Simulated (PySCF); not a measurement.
Match the calculated data to a structure.

All candidates are C5H9Cl.

- Polarisability: 76.6 au [CAM-B3LYP/def2-SVPD]
- Rotational structure: rotational constants A, B, C: 6.017, 1.296, 1.162 GHz [GFN2-xTB]
- Dipole: 2.06 D [CAM-B3LYP/def2-SVPD]
- UV, first state: lowest singlet excitation: 6.36 eV (195 nm, f = 0.234) [TDDFT CAM-B3LYP/def2-SVPD]
- Triplet: lowest triplet excitation (Tamm–Dancoff): 4.10 eV [TDA CAM-B3LYP/def2-SVPD]

Electronic properties: PySCF, gas phase, density fitting. Levels stand in brackets. One conformer (not necessarily the lowest) at the GFN2-xTB geometry, without solvent, vibrations or thermal averaging.

**Question.** Which candidate is it?
A. `C=C[C@@H](C)CCl`
B. `CC/C=C\CCl`
C. `CC/C=C/CCl`

**Answer.** B. It is `CC/C=C\CCl`. Numbering: `[CH3:1][CH2:2]/[CH:3]=[CH:4]\[CH2:5][Cl:6]`. Its formula, C5H9Cl, gives 1 degree of unsaturation: 0 rings and 1 π bond in the structure found. The optimised geometry has point group C1 and is an asymmetric top.

The others, at the same levels:
- `C=C[C@@H](C)CCl` fails: its computed lowest singlet excitation is 7.18 eV (173 nm, f = 0.215) (against 6.36 eV), lowest triplet excitation (Tamm–Dancoff) is 4.49 eV (against 4.10 eV) and smallest rotational constant is 1.246 GHz (against 1.162 GHz).
- `CC/C=C/CCl` fails: its computed lowest singlet excitation is 6.69 eV (185 nm, f = 0.326) (against 6.36 eV), lowest triplet excitation (Tamm–Dancoff) is 4.32 eV (against 4.10 eV) and static isotropic polarisability is 78.3 au (against 76.6 au).

Each candidate is one conformer, not necessarily the lowest. The conformers computed, where there is a choice (atom-mapped SMILES and torsion angles):
- `[CH3:1][CH2:2]/[CH:3]=[CH:4]\[CH2:5][Cl:6]`: C1–C2–C3–C4 144°, C3–C4–C5–Cl6 80°
- `[CH2:1]=[CH:2][C@@H:3]([CH3:4])[CH2:5][Cl:6]`: C1–C2–C3–C4 120°, C2–C3–C5–Cl6 174°
- `[CH3:1][CH2:2]/[CH:3]=[CH:4]/[CH2:5][Cl:6]`: C1–C2–C3–C4 -121°, C3–C4–C5–Cl6 -112°

Cost: 3 timed runs behind this (TDDFT CAM-B3LYP/def2-SVPD; inputs of 15 atoms) took 42 to 44 s of wall time each, on one thread of Arm Neoverse V1 (where recorded). Some hosts were shared with other jobs, which can slow a run.
